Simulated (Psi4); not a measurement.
**SF (Monosulfur monofluoride) at UM06-2X/cc-pVTZ**

What is the energy change on altering one bond length of SF (Monosulfur monofluoride) at UM06-2X/cc-pVTZ? 

The calculation is run with Psi4 1.11.

11 further runs of the same task are left out: 11 that didn't finish.

**1. Starting point**

SF: 2 atoms, total charge 0, spin state doublet. SMILES: `F[S]`. Geometry: relaxed at PBE0-D4/def2-TZVP.

Bond lengths: F1–S2 1.594 Å.

**2. Energy and gradient at UM06-2X/cc-pVTZ**

fs.json

```json
{
 "schema_name": "qcschema_input",
 "schema_version": 1,
 "molecule": {
  "schema_name": "qcschema_molecule",
  "schema_version": 2,
  "symbols": ["F", "S"],
  "geometry": [0.0, 0.0, 0.03046239, 0.0, 0.0, 3.04323385],
  "molecular_charge": 0,
  "molecular_multiplicity": 2,
  "fix_symmetry": "c1"
 },
 "driver": "gradient",
 "model": {
  "method": "m06-2x",
  "basis": "cc-pVTZ"
 },
 "keywords": {
  "reference": "uks",
  "puream": true,
  "e_convergence": 1e-09,
  "d_convergence": 1e-08,
  "scf_type": "pk",
  "dft_radial_points": 99,
  "dft_spherical_points": 590,
  "maxiter": 100,
  "scf_properties": ["WIBERG_LOWDIN_INDICES", "DIPOLE", "LOWDIN_CHARGES"]
 }
}
```

Started as:

```
$ psi4 --qcschema fs.json -n 1 --memory 2200MB
```

stdout:

```text
[...]
  Running in c1 symmetry.
[...]
  Nuclear repulsion =   47.796522873328072
[...]
  Multiplicity = 2
[...]
  Nalpha       = 13
  Nbeta        = 12
[...]
    Number of basis functions: 64
[...]
   @UKS iter   1:  -497.94781346891335   -3.25941e-01   3.75639e-03 DIIS/ADIIS
[...]
   @UKS iter  12:  -497.96495300790463   -1.81899e-12   3.31717e-09 DIIS
[...]
   @S^2 Observed:                7.535162686E-01
[...]
    Orbital Energies [Eh]
    ---------------------
    Alpha Occupied:
       1A    -90.024027     2A    -25.287736     3A     -8.351328
       4A     -6.279114     5A     -6.271541     6A     -6.261709
       7A     -1.392204     8A     -0.825641     9A     -0.601037
      10A     -0.588245    11A     -0.579451    12A     -0.364728
      13A     -0.329170
    Alpha Virtual:
      14A     -0.009266    15A      0.309587    16A      0.317628
      17A      0.332270    18A      0.339465    19A      0.369030
      20A      0.369540    21A      0.411357    22A      0.433895
      23A      0.551678    24A      0.832283    25A      0.857439
[...]
  @UKS Final Energy:  -497.96495300790463
   => Energetics <=
    Nuclear Repulsion Energy =             47.7965228733280725
    One-Electron Energy =                -783.7943543543674423
    Two-Electron Energy =                 255.1670720216364714
    DFT Exchange-Correlation Energy =     -17.1341935485016776
    Empirical Dispersion Energy =           0.0000000000000000
    VV10 Nonlocal Energy =                  0.0000000000000000
    Total Energy =                       -497.9649530079045689
[...]
 Multipole Moments:
 ------------------------------------------------------------------------------------
     Multipole            Electronic (a.u.)      Nuclear  (a.u.)        Total (a.u.)
 ------------------------------------------------------------------------------------
 L = 1.  Multiply by 2.5417464519 to convert [e a0] to [Debye]
 Dipole X            :          0.0000000            0.0000000            0.0000000
 Dipole Y            :          0.0000000            0.0000000            0.0000000
 Dipole Z            :         -0.5870531            0.9590779            0.3720248
 Magnitude           :                                                    0.3720248
[...]
  -Total Gradient:
     Atom            X                  Y                   Z
    ------   -----------------  -----------------  -----------------
       1        0.000000000000    -0.000000000000     0.003630593204
       2        0.000000000000     0.000000000000    -0.003560037147
[...]
```

The result, in JSON:

```text
{
 "driver": "gradient",
 "model": {
  "method": "m06-2x",
  "basis": "cc-pVTZ"
 },
 "success": true,
 "return_result": [2.3736103121559994e-14, -4.7338820163516926e-14, 0.00363059320396808, 1.5563061558704922e-13, 2.713191304993834e-13, -0.0035600371468094555],
 "properties": {
  "calcinfo_nbasis": 64,
  "calcinfo_nmo": 64,
  "calcinfo_nalpha": 13,
  "calcinfo_nbeta": 12,
  "calcinfo_natom": 2,
  "nuclear_repulsion_energy": 47.79652287332807,
  "return_energy": -497.9649530079046,
  "return_gradient": [2.3736103121559994e-14, -4.7338820163516926e-14, 0.00363059320396808, 1.5563061558704922e-13, 2.713191304993834e-13, -0.0035600371468094555],
  "scf_one_electron_energy": -783.7943543543674,
  "scf_two_electron_energy": 255.16707202163647,
  "scf_xc_energy": -17.134193548501678,
  "scf_dipole_moment": [4.923068591184043e-15, 1.2552877128233034e-15, 0.37202480395994897],
  "scf_total_energy": -497.9649530079046,
  "scf_total_gradient": [2.3736103121559994e-14, -4.7338820163516926e-14, 0.00363059320396808, 1.5563061558704922e-13, 2.713191304993834e-13, -0.0035600371468094555],
  "scf_iterations": 12
 }
}
```

Wall time 43 s (1 thread of Intel Xeon at 2.50GHz (Skylake/Cascade Lake), shared host); peak memory 0.92 GiB.

**3. The distorted shape, same level**

input.in

```
memory 2200 MB

molecule geom {
  0 2
  F      0.00000000     0.00000000    -3.58479156
  S      0.00000000     0.00000000     3.04323385
  units bohr
  symmetry c1
  no_reorient
  no_com
}

set {
  basis cc-pVTZ
  reference uks
  puream true
  e_convergence 1e-09
  d_convergence 1e-08
  scf_type pk
  dft_radial_points 99
  dft_spherical_points 590
  maxiter 100
}

e_tot, wfn = gradient("m06-2x", return_wfn=True)
oeprop(wfn, "DIPOLE", "QUADRUPOLE", "MAYER_INDICES")
```

Started as:

```
$ psi4 input.in input.out -n 1
```

input.out:

```text
[...]
  Running in c1 symmetry.
[...]
  Nuclear repulsion =   21.725927571542005
[...]
  Multiplicity = 2
[...]
  Nalpha       = 13
  Nbeta        = 12
[...]
    Number of basis functions: 64
[...]
   @UKS iter   1:  -497.48224491153024   -4.28145e-01   9.90102e-03 DIIS/ADIIS
[...]
   @UKS iter  26:  -497.83328178856181   -3.80851e-12   4.28989e-09 DIIS
[...]
   @S^2 Observed:                1.745476787E+00
[...]
    Orbital Energies [Eh]
    ---------------------
    Alpha Occupied:
       1A    -89.991583     2A    -25.314976     3A     -8.319794
       4A     -6.248522     5A     -6.248465     6A     -6.230897
       7A     -1.273524     8A     -0.812147     9A     -0.542030
      10A     -0.541906    11A     -0.391814    12A     -0.391224
      13A     -0.350487
    Alpha Virtual:
      14A     -0.164043    15A      0.322744    16A      0.325713
      17A      0.333624    18A      0.337440    19A      0.351065
      20A      0.352890    21A      0.379902    22A      0.380858
      23A      0.387402    24A      0.765800    25A      0.766162
[...]
  @UKS Final Energy:  -497.83328178856181
   => Energetics <=
    Nuclear Repulsion Energy =             21.7259275715420053
    One-Electron Energy =                -732.0727959287646627
    Two-Electron Energy =                 229.5525071250798987
    DFT Exchange-Correlation Energy =     -17.0389205564189936
    Empirical Dispersion Energy =           0.0000000000000000
    VV10 Nonlocal Energy =                  0.0000000000000000
    Total Energy =                       -497.8332817885617487
[...]
  -Total Gradient:
     Atom            X                  Y                   Z
    ------   -----------------  -----------------  -----------------
       1        0.000000000000    -0.000000000000    -0.002171432348
       2       -0.000000000000    -0.000000000000     0.002265889273
[...]
 Multipole Moments:
 ------------------------------------------------------------------------------------
     Multipole            Electronic (a.u.)      Nuclear  (a.u.)        Total (a.u.)
 ------------------------------------------------------------------------------------
 L = 1.  Multiply by 2.5417464519 to convert [e a0] to [Debye]
 Dipole X            :         -0.0000000            0.0000000           -0.0000000
 Dipole Y            :          0.0000000            0.0000000            0.0000000
 Dipole Z            :        -16.3819343           16.4286176            0.0466832
 Magnitude           :                                                    0.0466832
 L = 2.  Multiply by 1.3450342976 to convert [e a0^2] to [Debye ang]
 Quadrupole XX       :        -14.6745312            0.0000000          -14.6745312
 Quadrupole XY       :          0.0130200            0.0000000            0.0130200
[...]
```

It took 51 s on 1 thread of Intel Xeon at 2.50GHz (Skylake/Cascade Lake), shared host; peak memory 0.83 GiB.

**4. Summary of results**

At UM06-2X/cc-pVTZ:

```
                                                         quantity          value
                                        first shape: total energy  -497.96495 Eh
                                       first shape: dipole moment         0.95 D
                  first shape: HOMO energy (highest over α and β)       -8.46 eV
                   first shape: LUMO energy (lowest over α and β)       -3.40 eV
                                                first shape: ⟨S²⟩          0.754
                            first shape: largest force on an atom     0.187 eV/Å
                                    distorted shape: total energy  -497.83328 Eh
                                   distorted shape: dipole moment         0.12 D
              distorted shape: HOMO energy (highest over α and β)       -8.58 eV
               distorted shape: LUMO energy (lowest over α and β)       -4.46 eV
                                            distorted shape: ⟨S²⟩          1.745
                        distorted shape: largest force on an atom     0.117 eV/Å
energy change with the F1–S2 bond stretched from 1.594 to 3.507 Å       3.583 eV
```

What this shows: With the F1–S2 bond stretched from 1.594 to 3.507 Å the energy rises by 3.58 eV (83 kcal/mol). The first shape isn't relaxed at this level, so the change isn't measured from a minimum. ⟨S²⟩ (distorted shape) is 1.75 where a pure doublet has 0.75: the reference is spin-contaminated.
